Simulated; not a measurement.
The aim was a calculation of dihydrogen (H2), singlet, at the geometry of the source list with MP2/def2-SVP.

Input for the program:
Input:
```yaml
crystal:
  periodic: [true, true, true]
  atoms:
    - {symbol: H, position_ang: [0.00000000, 0.00000000, 0.36858300]}
    - {symbol: H, position_ang: [0.00000000, 0.00000000, -0.36858300]}
basis:
  gaussian:
    orbitals: def2-SVP
magnetization: {spin_polarized: false}
correlation: {method: mp2}
```

What the program printed (banner, timings and long lists left out):

```
Error: YAML parse error: error: line 2 column 3: crystal: missing field `lattice` (a structure is typed as `lattice` and `atoms`, a molecule's as `atoms` in Å alone, or read from a run's directory, `checkpoint`)
 --> <input>:2:3
  |
1 | crystal:
2 |   periodic: [true, true, true]
  |   ^ crystal: missing field `lattice` (a structure is typed as `lattice` and `atoms`, a molecule's as `atoms` in Å alone, or read from a run's directory, `checkpoint`)
3 |   atoms:
4 |     - {symbol: H, position_ang: [0.00000000, 0.00000000, 0.36858300…
  |
```

Question: Find the mistake and give the fix.

Answer: periodic was left true beside a Gaussian basis. The program stops before any SCF cycle: `Error: YAML parse error: error: line 2 column 3: crystal: missing field 'lattice' (a structure is typed as 'lattice' and 'atoms', a molecule's as 'atoms' in Å alone, or read from a run's directory, 'checkpoint')`. Mend: periodic: [false, false, false].
```diff
 crystal:
-  periodic: [true, true, true]
+  periodic: [false, false, false]
   atoms:
```
The mended run converges to -1.15510 Eh.
